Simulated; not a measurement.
Zinc-blende HgS (metastable phase) was calculated with r²SCANh (plane waves, PAW).

Input file:

Input:
```yaml
crystal:
  lattice:
    - [0.0, -2.9205, 2.9205]
    - [2.9205, -2.9205, 0.0]
    - [2.9205, 0.0, 2.9205]
  atoms:
    - { symbol: Hg, position: [0.0, 0.0, 0.0] }
    - { symbol: S, position: [0.25, 0.25, 0.25] }
basis:
  ecutwfc: 520
  ecutrho_ratio: 4
  xc_grid: 3
kpoints:
  mp_grid: { grid: [8, 8, 8] }
hamiltonian:
  xc: r2scanh
  dispersion: none
  pseudopotentials: { kind: paw }
scf:
  occupations: { method: fermi_dirac, width: 0.01 }
  convergence: { dr2_threshold: 0.0000000002 }
output:
  forces: true
  stress: true
  eigenvalues: true
```

The run printed, among other lines:

```
WARN output.stress: scf.exx.energy_threshold = 1e-6 eV is looser than the 2e-8 eV advised for a stress under a hybrid functional (1e-8 eV for each atom of the …
Crystal: 2 atoms, lattice volume = 49.820 Å³
Basis set: ecut = 520 eV, 1363 PW (Γ), exchange–correlation on 96×96×96 points (27 copies of the dense FFT grid, shifted against one another)
Bands: 17, of which v1, the nominal top of the filled ones, is band 13 counted from 1 (12 counted from 0)
Symmetry: 24 space group operations
Space group: F-43m (ITA 216), of the structure as read, at distance tolerance 3.7e-5 Å
k-points: 29 of 512 (time reversal used)
Functional: x = r2scan, c = r2scan; τ floored in thin density (d = 2e-4 eV/Å³), warm-up for x = 0.9 r2scan + 0.1 exact, c = r2scan; τ floored in thin density (d = 2e-4 eV/Å³)
SCF iter   1: F=—  HF=-14734.031673 eV  |F-HF|=—  |Δ(HF+E_count)|=         —  Δρ=7.27e-3  dr2=1.93e-2  dr2_τ=2.61e-2
SCF iter   2: F=—  HF=-14734.035853 eV  |F-HF|=—  |Δ(HF+E_count)|=   4.18e-3  Δρ=3.78e-3  dr2=3.51e-3  dr2_τ=1.41e-3
  ...
SCF 1 converged in 8 iterations: F = -14734.035702 eV  dr2 = 4.69e-12
Crystal: 2 atoms, lattice volume = 49.820 Å³
Initial density: handed on by an earlier stage of this run
Functional: x = 0.9 r2scan + 0.1 exact, c = r2scan; τ floored in thin density (d = 2e-4 eV/Å³)
Crystal: 2 atoms, lattice volume = 49.820 Å³
SCF iter   6: F=—  HF=-14732.868282 eV  |F-HF|=—  |Δ(HF+E_count)|=   2.25e-8  Δρ=7.53e-7  dr2=4.69e-10  dr2_τ=2.85e-11
SCF iter   7: F=-14732.868282 eV  HF=-14732.868282 eV  |F-HF|=2.00e-11  |Δ(HF+E_count)|=  1.27e-10  Δρ=1.08e-7  dr2=1.18e-11  dr2_τ=1.60e-13
SCF 3 converged in 7 iterations: F = -14732.868282 eV  dr2 = 1.18e-11
Free energy (F): -14732.868282 eV
Internal energy: -14732.868282 eV  (E = F + TS)
E sigma→0 (E₀):  -14732.868282 eV
Fermi energy:    8.038925 eV
--- Forces (eV/Å), atoms counted from 1 ---
  atom   1  Hg     0.00000000    -0.00000000     0.00000000
  atom   2  S     -0.00000000     0.00000000     0.00000000
--- Stress (GPa, compression-positive) ---
        2.393816      -0.000000       0.000000
        0.000000       2.393816      -0.000000
        0.000000      -0.000000       2.393816
  P = ⅓ Tr σ = 2.3938 GPa (23.938 kbar)
```

The PAW data were made under PBE.

Note: cell and atoms aren't relaxed at this level (pressure 2.4 GPa).

Cost on a shared machine: roughly 4 core-minutes.

The program is an electronic-structure code.
